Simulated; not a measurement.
**Molecular dynamics of BH6P**

Input:

```yaml
crystal:
  periodic: [false, false, false]
  atoms:
    - { symbol: B, position_ang: [-0.071338, -0.28039, 0.188721] }
    - { symbol: H, position_ang: [0.12394, 0.485065, 1.162465] }
    - { symbol: H, position_ang: [0.805796, -0.152202, -0.612393] }
    - { symbol: H, position_ang: [-1.248773, -0.192474, -0.030855] }
    - { symbol: P, position_ang: [-0.139919, -2.358261, 0.818931] }
    - { symbol: H, position_ang: [-0.087068, -2.602025, -0.586216] }
    - { symbol: H, position_ang: [1.265201, -2.608671, 0.959378] }
    - { symbol: H, position_ang: [0.249161, -0.713441, 1.34227] }
basis:
  gaussian: { orbitals: def2-TZVP }
hamiltonian:
  xc: pbe
md:
  timestep: 0.5
  n_steps: 200
  ensemble: nve
  temperature: 100.0
  initial_velocities: maxwell_boltzmann
  seed: 11421
```

Run as:

```bash
$ dft run input.yaml --threads 2 --pin off --max-ram 3072MiB --backend cpu --events-out ev --progress --plain --runs-dir out
```

It starts at the highest image of a converged band. Of that band: The profile has 3 maxima (images 2, 5, 7) with wells between them (images 4, 6): this band takes more than one step, which may be the mechanism or a detour left from its start path. A structure lower than the last end lies on the path between it and the top, so the climb from that side starts below the end, which may itself be a saddle point or a shallow side well. A vibrational analysis at the climbing image gives one clearly imaginary mode, 631i cm⁻¹: a first-order saddle point.

Output, in part (one step line in 4, the closing report, with atoms numbered from 0):

```
md step     0: t =     0.00 fs  T =   100.0 K  F+E_penalty+E_count = -10055.65516753 eV  E_kin = 0.077556 eV  conserved = -10055.57761153 eV  (27 SCF iters)
md step     4: t =     2.00 fs  T =    85.8 K  F+E_penalty+E_count = -10055.64399351 eV  E_kin = 0.066516 eV  conserved = -10055.57747749 eV  (29 SCF iters)
md step     8: t =     4.00 fs  T =    78.3 K  F+E_penalty+E_count = -10055.63812634 eV  E_kin = 0.060750 eV  conserved = -10055.57737616 eV  (29 SCF iters)
md step    12: t =     6.00 fs  T =   103.7 K  F+E_penalty+E_count = -10055.65793691 eV  E_kin = 0.080407 eV  conserved = -10055.57753010 eV  (29 SCF iters)
md step    16: t =     8.00 fs  T =   125.6 K  F+E_penalty+E_count = -10055.67495186 eV  E_kin = 0.097420 eV  conserved = -10055.57753146 eV  (29 SCF iters)
md step    20: t =    10.00 fs  T =   144.5 K  F+E_penalty+E_count = -10055.68942329 eV  E_kin = 0.112035 eV  conserved = -10055.57738822 eV  (29 SCF iters)
md step    24: t =    12.00 fs  T =   198.0 K  F+E_penalty+E_count = -10055.73100019 eV  E_kin = 0.153535 eV  conserved = -10055.57746559 eV  (29 SCF iters)
md step    28: t =    14.00 fs  T =   268.8 K  F+E_penalty+E_count = -10055.78606910 eV  E_kin = 0.208436 eV  conserved = -10055.57763292 eV  (29 SCF iters)
md step    32: t =    16.00 fs  T =   312.8 K  F+E_penalty+E_count = -10055.82026086 eV  E_kin = 0.242622 eV  conserved = -10055.57763932 eV  (29 SCF iters)
md step    36: t =    18.00 fs  T =   322.8 K  F+E_penalty+E_count = -10055.82795882 eV  E_kin = 0.250323 eV  conserved = -10055.57763549 eV  (29 SCF iters)
md step    40: t =    20.00 fs  T =   301.3 K  F+E_penalty+E_count = -10055.81129503 eV  E_kin = 0.233677 eV  conserved = -10055.57761835 eV  (28 SCF iters)
md step    44: t =    22.00 fs  T =   255.7 K  F+E_penalty+E_count = -10055.77592281 eV  E_kin = 0.198343 eV  conserved = -10055.57757952 eV  (28 SCF iters)
md step    48: t =    24.00 fs  T =   199.6 K  F+E_penalty+E_count = -10055.73228188 eV  E_kin = 0.154774 eV  conserved = -10055.57750746 eV  (28 SCF iters)
md step    52: t =    26.00 fs  T =   152.3 K  F+E_penalty+E_count = -10055.69556247 eV  E_kin = 0.118092 eV  conserved = -10055.57747046 eV  (28 SCF iters)
md step    56: t =    28.00 fs  T =   124.1 K  F+E_penalty+E_count = -10055.67372700 eV  E_kin = 0.096251 eV  conserved = -10055.57747592 eV  (26 SCF iters)
md step    60: t =    30.00 fs  T =   117.7 K  F+E_penalty+E_count = -10055.66875824 eV  E_kin = 0.091313 eV  conserved = -10055.57744518 eV  (28 SCF iters)
md step    64: t =    32.00 fs  T =   139.3 K  F+E_penalty+E_count = -10055.68550074 eV  E_kin = 0.108007 eV  conserved = -10055.57749398 eV  (28 SCF iters)
md step    68: t =    34.00 fs  T =   176.5 K  F+E_penalty+E_count = -10055.71438088 eV  E_kin = 0.136867 eV  conserved = -10055.57751369 eV  (28 SCF iters)
md step    72: t =    36.00 fs  T =   218.8 K  F+E_penalty+E_count = -10055.74728202 eV  E_kin = 0.169694 eV  conserved = -10055.57758796 eV  (28 SCF iters)
md step    76: t =    38.00 fs  T =   250.8 K  F+E_penalty+E_count = -10055.77206275 eV  E_kin = 0.194479 eV  conserved = -10055.57758403 eV  (28 SCF iters)
md step    80: t =    40.00 fs  T =   275.3 K  F+E_penalty+E_count = -10055.79112239 eV  E_kin = 0.213507 eV  conserved = -10055.57761541 eV  (28 SCF iters)
md step    84: t =    42.00 fs  T =   287.8 K  F+E_penalty+E_count = -10055.80089576 eV  E_kin = 0.223192 eV  conserved = -10055.57770403 eV  (28 SCF iters)
md step    88: t =    44.00 fs  T =   275.5 K  F+E_penalty+E_count = -10055.79124030 eV  E_kin = 0.213636 eV  conserved = -10055.57760409 eV  (28 SCF iters)
md step    92: t =    46.00 fs  T =   266.9 K  F+E_penalty+E_count = -10055.78467332 eV  E_kin = 0.206997 eV  conserved = -10055.57767672 eV  (29 SCF iters)
md step    96: t =    48.00 fs  T =   243.9 K  F+E_penalty+E_count = -10055.76702282 eV  E_kin = 0.189159 eV  conserved = -10055.57786355 eV  (29 SCF iters)
md step   100: t =    50.00 fs  T =   178.5 K  F+E_penalty+E_count = -10055.71588642 eV  E_kin = 0.138469 eV  conserved = -10055.57741696 eV  (29 SCF iters)
md step   104: t =    52.00 fs  T =   180.3 K  F+E_penalty+E_count = -10055.71720318 eV  E_kin = 0.139817 eV  conserved = -10055.57738660 eV  (29 SCF iters)
md step   108: t =    54.00 fs  T =   258.2 K  F+E_penalty+E_count = -10055.77805225 eV  E_kin = 0.200219 eV  conserved = -10055.57783322 eV  (29 SCF iters)
md step   112: t =    56.00 fs  T =   283.5 K  F+E_penalty+E_count = -10055.79785207 eV  E_kin = 0.219880 eV  conserved = -10055.57797169 eV  (29 SCF iters)
md step   116: t =    58.00 fs  T =   229.4 K  F+E_penalty+E_count = -10055.75533488 eV  E_kin = 0.177946 eV  conserved = -10055.57738926 eV  (29 SCF iters)
md step   120: t =    60.00 fs  T =   224.7 K  F+E_penalty+E_count = -10055.75197745 eV  E_kin = 0.174280 eV  conserved = -10055.57769748 eV  (28 SCF iters)
md step   124: t =    62.00 fs  T =   220.5 K  F+E_penalty+E_count = -10055.74857255 eV  E_kin = 0.170980 eV  conserved = -10055.57759268 eV  (28 SCF iters)
md step   128: t =    64.00 fs  T =   225.2 K  F+E_penalty+E_count = -10055.75213840 eV  E_kin = 0.174664 eV  conserved = -10055.57747479 eV  (28 SCF iters)
md step   132: t =    66.00 fs  T =   258.6 K  F+E_penalty+E_count = -10055.77844705 eV  E_kin = 0.200535 eV  conserved = -10055.57791192 eV  (28 SCF iters)
md step   136: t =    68.00 fs  T =   230.9 K  F+E_penalty+E_count = -10055.75655658 eV  E_kin = 0.179095 eV  conserved = -10055.57746207 eV  (28 SCF iters)
md step   140: t =    70.00 fs  T =   225.0 K  F+E_penalty+E_count = -10055.75223486 eV  E_kin = 0.174479 eV  conserved = -10055.57775551 eV  (29 SCF iters)
md step   144: t =    72.00 fs  T =   204.1 K  F+E_penalty+E_count = -10055.73587033 eV  E_kin = 0.158317 eV  conserved = -10055.57755335 eV  (29 SCF iters)
md step   148: t =    74.00 fs  T =   198.9 K  F+E_penalty+E_count = -10055.73171197 eV  E_kin = 0.154288 eV  conserved = -10055.57742367 eV  (29 SCF iters)
md step   152: t =    76.00 fs  T =   237.2 K  F+E_penalty+E_count = -10055.76178631 eV  E_kin = 0.183950 eV  conserved = -10055.57783604 eV  (26 SCF iters)
md step   156: t =    78.00 fs  T =   230.4 K  F+E_penalty+E_count = -10055.75624463 eV  E_kin = 0.178686 eV  conserved = -10055.57755900 eV  (29 SCF iters)
md step   160: t =    80.00 fs  T =   218.8 K  F+E_penalty+E_count = -10055.74737157 eV  E_kin = 0.169712 eV  conserved = -10055.57765973 eV  (29 SCF iters)
md step   164: t =    82.00 fs  T =   210.8 K  F+E_penalty+E_count = -10055.74094174 eV  E_kin = 0.163520 eV  conserved = -10055.57742213 eV  (29 SCF iters)
md step   168: t =    84.00 fs  T =   248.9 K  F+E_penalty+E_count = -10055.77069644 eV  E_kin = 0.193025 eV  conserved = -10055.57767158 eV  (29 SCF iters)
md step   172: t =    86.00 fs  T =   268.1 K  F+E_penalty+E_count = -10055.78584922 eV  E_kin = 0.207953 eV  conserved = -10055.57789628 eV  (29 SCF iters)
md step   176: t =    88.00 fs  T =   214.4 K  F+E_penalty+E_count = -10055.74383555 eV  E_kin = 0.166266 eV  conserved = -10055.57756926 eV  (29 SCF iters)
md step   180: t =    90.00 fs  T =   167.1 K  F+E_penalty+E_count = -10055.70701869 eV  E_kin = 0.129579 eV  conserved = -10055.57743978 eV  (29 SCF iters)
md step   184: t =    92.00 fs  T =   176.5 K  F+E_penalty+E_count = -10055.71435016 eV  E_kin = 0.136918 eV  conserved = -10055.57743211 eV  (29 SCF iters)
md step   188: t =    94.00 fs  T =   237.3 K  F+E_penalty+E_count = -10055.76175487 eV  E_kin = 0.184050 eV  conserved = -10055.57770509 eV  (26 SCF iters)
md step   192: t =    96.00 fs  T =   272.4 K  F+E_penalty+E_count = -10055.78903811 eV  E_kin = 0.211249 eV  conserved = -10055.57778904 eV  (28 SCF iters)
md step   196: t =    98.00 fs  T =   257.6 K  F+E_penalty+E_count = -10055.77733765 eV  E_kin = 0.199816 eV  conserved = -10055.57752139 eV  (29 SCF iters)
md step   200: t =   100.00 fs  T =   255.0 K  F+E_penalty+E_count = -10055.77531509 eV  E_kin = 0.197773 eV  conserved = -10055.57754234 eV  (26 SCF iters)
Total energy: -10055.77535461 eV, -369.5429282327 hartree
Atom 0 at    -0.013539    -0.450580     0.212538 Å, force    -0.245761     0.277817     0.330598 eV/Å
Atom 1 at    -0.778085     0.397432     1.176208 Å, force     0.325928    -0.331858    -0.328754 eV/Å
Atom 2 at     1.106561     0.016424     0.059610 Å, force    -0.326473    -0.040186     0.082450 eV/Å
Atom 3 at    -0.828532     0.103615    -0.482018 Å, force    -0.062487    -0.274588    -0.406424 eV/Å
Atom 4 at    -0.107403    -2.338820     0.821627 Å, force     0.109426     0.425135    -0.573654 eV/Å
Atom 5 at    -1.017837    -2.742493    -0.203785 Å, force    -0.119394    -0.078769     0.082986 eV/Å
Atom 6 at     1.003514    -2.592917    -0.043510 Å, force     0.064224    -0.272031     0.147628 eV/Å
Atom 7 at     0.003633     0.261942     1.389881 Å, force     0.254536     0.294481     0.665170 eV/Å
Dipole moment:    -0.093271     0.338925     0.115546 e Å
```

All steps were run. The conserved energy stayed within 0.05 meV per atom of its start (net change 0.0087 meV per atom), so the integration is sound. The kinetic energy rose, since the run started high on the potential surface and went downhill. A run of 0.1 ps of so small a system gives no equilibrium averages. The orbitals stay closed-shell, which can raise the energy where a bond breaks towards radicals; this wasn't checked here.

Between its relaxed ends the band would form B1–P5, H2–H8 and break B1–H2, P5–H8. These pairs go: B1–P5 2.17 → 1.99 Å, H2–H8 1.22 → 0.82 Å, B1–H2 1.25 → 1.49 Å, P5–H8 1.77 → 2.66 Å. In the last frame they stand as after the step (other bonds may differ from the relaxed reactants and products). These pairs come and go: their bonding changes 10 times, last at 96 of 100 fs, so the outcome isn't settled. It ends as one piece, BH6P. Pairs count as bonded within 1.25 times the sum of covalent radii (0.12 Å more for H–H).

Last frame:

```xyz
8
Properties=species:S:1:pos:R:3
B -0.013 -0.451 0.212
H -0.778 0.397 1.176
H 1.107 0.016 0.060
H -0.829 0.104 -0.482
P -0.107 -2.339 0.822
H -1.018 -2.743 -0.204
H 1.004 -2.593 -0.043
H 0.004 0.262 1.390
```

The run took 3.6 min on 2 threads of Arm Neoverse V1 (shared host), peak memory 0.15 GiB.
